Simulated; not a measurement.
Born–Oppenheimer molecular dynamics of C2H7B (10 atoms, charge 0, multiplicity 1). It starts at the highest image of a converged band. Of that band: Neighbouring images differ by up to 2.5 eV, so the band resolves the path poorly. A vibrational analysis at the climbing image gives one clearly imaginary mode, 1017i cm⁻¹: a first-order saddle point.

Method: RKS PBE0/def2-SVP.

```json
{
 "ensemble": "NVE (velocity Verlet)",
 "time step": "0.5 fs",
 "steps asked": "200",
 "starting velocities drawn for": "300 K",
 "seed": "7799"
}
```

First frame:

```xyz
10
Properties=species:S:1:pos:R:3
B 0.413 -0.192 -0.739
C 0.781 -0.022 1.337
H -0.017 -0.686 1.692
H 1.726 -0.246 1.854
H 0.524 1.039 1.452
H 1.350 -0.314 0.154
C -1.114 0.093 -0.666
H -1.577 -0.854 -0.321
H -1.434 0.882 0.035
H -1.527 0.299 -1.664
```

What does the run give?

The run went to its last step.

| Quantity | Value |
| --- | --- |
| steps done | 200 |
| time covered | 100 fs |
| mean temperature over the second half | 833 K |
| spread of the potential energy over the second half | 3.9 meV per atom |
| mean potential energy of the second half above the start | -55.0 meV per atom |

The conserved energy stayed within 0.16 meV per atom of its start (net change 0.043 meV per atom), so the integration is sound. The kinetic energy rose, since the run started high on the potential surface and went downhill. It ends in pieces (CH3B + CH4), so much of that is their flight and rotation, not heat. A run of 0.1 ps of so small a system gives no equilibrium averages. The orbitals stay closed-shell, which can raise the energy where a bond breaks towards radicals; this wasn't checked here.

What happens to the structure?

Between its relaxed ends the band would form C2–H6 and break B1–C2, B1–H6. These pairs go: C2–H6 1.35 → 1.08 Å, B1–C2 2.12 → 5.02 Å, B1–H6 1.30 → 4.29 Å. In the last frame they stand as after the step (other bonds may differ from the relaxed reactants and products). It ends as CH3B + CH4. Pairs count as bonded within 1.25 times the sum of covalent radii (0.12 Å more for H–H). This is one draw of velocities; another would differ in detail.

How do temperature and energy run in time?


```
time (fs)  T (K)  potential energy less start (eV)  conserved less start (meV/atom)
        0    300                             0.000                             0.00
        3    190                             0.115                             0.14
        6    140                             0.166                             0.08
        9    121                             0.187                             0.12
       12    185                             0.119                             0.07
       15    211                             0.093                             0.05
       18    143                             0.164                             0.13
       21    172                             0.133                             0.06
       24    184                             0.121                             0.13
       27    254                             0.048                             0.04
       30    240                             0.063                             0.14
       33    390                            -0.092                             0.05
       36    464                            -0.168                             0.10
       39    553                            -0.261                             0.05
       42    558                            -0.266                             0.12
       45    646                            -0.357                             0.07
       48    704                            -0.417                             0.09
       51    757                            -0.472                             0.06
       54    767                            -0.482                             0.10
       57    811                            -0.528                             0.06
       60    821                            -0.538                             0.08
       63    823                            -0.540                             0.10
       66    877                            -0.596                             0.05
       69    855                            -0.572                             0.11
       72    866                            -0.585                             0.03
       75    801                            -0.517                             0.14
       78    863                            -0.582                             0.02
       81    816                            -0.532                             0.12
       84    823                            -0.540                             0.08
       87    842                            -0.559                             0.09
       90    874                            -0.593                             0.09
       93    894                            -0.614                             0.02
       96    803                            -0.519                             0.15
       99    870                            -0.589                             0.03
```

Time of the run: 3.8 min on 1 thread of Intel(R) Xeon(R) 6975P-C (Granite Rapids), with other jobs on the host, peak memory 0.19 GiB.
